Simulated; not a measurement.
hcp Mg was calculated with LC-ωPBE (PAW).

Input file:

Input:
```yaml
crystal:
  lattice:
    - [1.588897325, -2.752050895, 0.0]
    - [1.588897325, 2.752050895, 0.0]
    - [0.0, 0.0, 5.1080241031]
  atoms:
    - { symbol: Mg, position: [0.3333333333, 0.6666666667, 0.25] }
    - { symbol: Mg, position: [0.6666666667, 0.3333333333, 0.75] }
basis:
  ecutwfc: 460
  ecutrho_ratio: 4
  xc_grid: 2
kpoints:
  mp_grid: { grid: [12, 12, 6] }
hamiltonian:
  xc: lc_wpbe
  dispersion: none
  pseudopotentials: { kind: paw }
scf:
  occupations: { method: fermi_dirac, width: 0.05 }
  convergence: { dr2_threshold: 0.0000000002 }
output:
  forces: true
  stress: true
  eigenvalues: true
```

Output (set-up and result lines):

```
WARN output.stress: scf.exx.energy_threshold = 1e-6 eV is looser than the 2e-8 eV advised for a stress under a hybrid functional (1e-8 eV for each atom of the …
Crystal: 2 atoms, lattice volume = 44.672 Å³
Basis set: ecut = 460 eV, 989 PW (Γ), exchange–correlation on 48×48×72 points (8 copies of the dense FFT grid, shifted against one another)
Bands: 14, of which v1, the nominal top of the filled ones, is band 10 counted from 1 (9 counted from 0)
Symmetry: 24 space group operations
Space group: P63/mmc (ITA 194), of the structure as read, at distance tolerance 3.5e-5 Å
k-points: 76 of 864
SCF iter   1: F=—  HF=-3847.607207 eV  |F-HF|=—  |Δ(HF+E_count)|=         —  Δρ=9.74e-4  dr2=5.15e-4
SCF iter   2: F=—  HF=-3847.607287 eV  |F-HF|=—  |Δ(HF+E_count)|=   8.00e-5  Δρ=6.80e-4  dr2=2.62e-4
  ...
SCF 1 converged in 6 iterations: F = -3847.607279 eV  dr2 = 8.17e-11
Crystal: 2 atoms, lattice volume = 44.672 Å³
Initial density: handed on by an earlier stage of this run
Functional: x = pbe(κ = 0.804, μ = 0.2195149727645171) + 1 (exact − pbe) at long range (ω = 0.7558904498503081 Å⁻¹), c = pbe(β = 0.06672455060314922)
SCF 2 converged in 6 iterations: F = -3849.666688 eV  dr2 = 3.73e-11
Crystal: 2 atoms, lattice volume = 44.672 Å³
SCF 3 converged in 5 iterations: F = -3849.712383 eV  dr2 = 5.51e-11
Crystal: 2 atoms, lattice volume = 44.672 Å³
SCF 4 converged in 5 iterations: F = -3849.748217 eV  dr2 = 2.94e-11
Crystal: 2 atoms, lattice volume = 44.672 Å³
SCF 5 converged in 5 iterations: F = -3849.754192 eV  dr2 = 9.56e-11
Crystal: 2 atoms, lattice volume = 44.672 Å³
Crystal: 2 atoms, lattice volume = 44.672 Å³
Crystal: 2 atoms, lattice volume = 44.672 Å³
SCF iter   3: F=—  HF=-3849.756123 eV  |F-HF|=—  |Δ(HF+E_count)|=   1.11e-8  Δρ=8.56e-7  dr2=1.05e-9
SCF iter   4: F=-3849.756123 eV  HF=-3849.756123 eV  |F-HF|=8.64e-12  |Δ(HF+E_count)|=  5.42e-10  Δρ=1.03e-7  dr2=1.27e-11
SCF 8 converged in 4 iterations: F = -3849.756123 eV  dr2 = 1.27e-11
Free energy (F): -3849.756123 eV
Internal energy: -3849.755717 eV  (E = F + TS)
E sigma→0 (E₀):  -3849.755920 eV
Fermi energy:    6.094445 eV
--- Forces (eV/Å), atoms counted from 1 ---
  atom   1  Mg     0.00000000    -0.00000000     0.00000000
  atom   2  Mg    -0.00000000     0.00000000    -0.00000000
--- Stress (GPa, compression-positive) ---
       -0.000726       0.000000       0.000000
        0.000000      -0.000726      -0.000000
        0.000000      -0.000000       0.018677
  P = ⅓ Tr σ = 0.0057 GPa (0.057 kbar)
```

The PAW data were made under PBE.

Note: the run warned that the count of filled bands differs between k points.
